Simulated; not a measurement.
Job for the program: R-wB97M-V/def2-TZVPPD on C2H3N (SMILES CC#N) with ghost functions. Files ending in .json are basis or fitting sets from the Basis Set Exchange.

Input:
```yaml
crystal:
  periodic: [false, false, false]
  atoms:
    - {symbol: C, position_ang: [1.05543887, -0.33383603, 3.80619612]}
    - {symbol: C, position_ang: [0.14399807, 0.72646476, 3.40956321]}
    - {symbol: N, position_ang: [-0.57502539, 1.56194579, 3.08293089]}
    - {symbol: H, position_ang: [1.40317978, -0.85830287, 2.91685964]}
    - {symbol: H, position_ang: [1.91330185, 0.08669989, 4.33154478]}
    - {symbol: H, position_ang: [0.54817705, -1.03749300, 4.46670654]}
basis:
  gaussian:
    orbitals: def2-TZVPPD.json
    ghost_atoms:
      - {symbol: C, position_ang: [0.37294261, 0.59248336, -0.17772554]}
      - {symbol: F, position_ang: [1.16322483, -0.29152224, 0.56562076]}
      - {symbol: H, position_ang: [-0.17778043, 1.22592879, 0.51524117]}
      - {symbol: H, position_ang: [1.03059958, 1.19012706, -0.80904037]}
      - {symbol: H, position_ang: [-0.31110324, 0.00621348, -0.79144142]}
hamiltonian:
  xc: {name: wB97M-V}
scf: {lower_state_search: off}
```

The log:

```
WARN dft: RAYON_NUM_THREADS=2 ignored (pool sized by the plan → 2); use --threads N
Functional definition: wB97M-V
these checks for a lower state are left out or cut short: stability, starts, cluster_reference, orbital_swaps, neighbouring_geometries, increment
integrals: 0.26 GiB planned
1208 factors; their error is unknown
integrals: 0.30 GiB planned
386 factors; integrals over basis functions are off by at most 3.2e-5 eV
mean field: 2.17 GiB planned
mean field evaluation 1: about -3608.7173 eV, gradient 4.2e1 eV
mean field evaluation 2: about -3608.5456 eV, gradient 4.5e1 eV
mean field evaluation 4: about -3612.3917 eV, gradient 1.7e0 eV
mean field evaluation 8: about -3612.4054 eV, gradient 9.7e-2 eV
mean field evaluation 16: about -3612.3954 eV, gradient 6.2e-6 eV
mean field -3612.39540113 eV, -132.7530824220 hartree, gradient 6.2e-6 eV, S^2 0.000000; 0 other end points of the search recorded, 0 dependent functions left out
reference -3612.39544997 eV, -132.7530842170 hartree; 11, 11 occupied and 279, 279 virtual orbitals, 1208 factors
Total energy: -3612.39544997 eV, -132.7530842170 hartree
Checks for a lower state left out: stability, starts, cluster_reference, orbital_swaps, neighbouring_geometries, increment
```

Self-consistency was reached.

Cost: roughly 5 core-seconds.
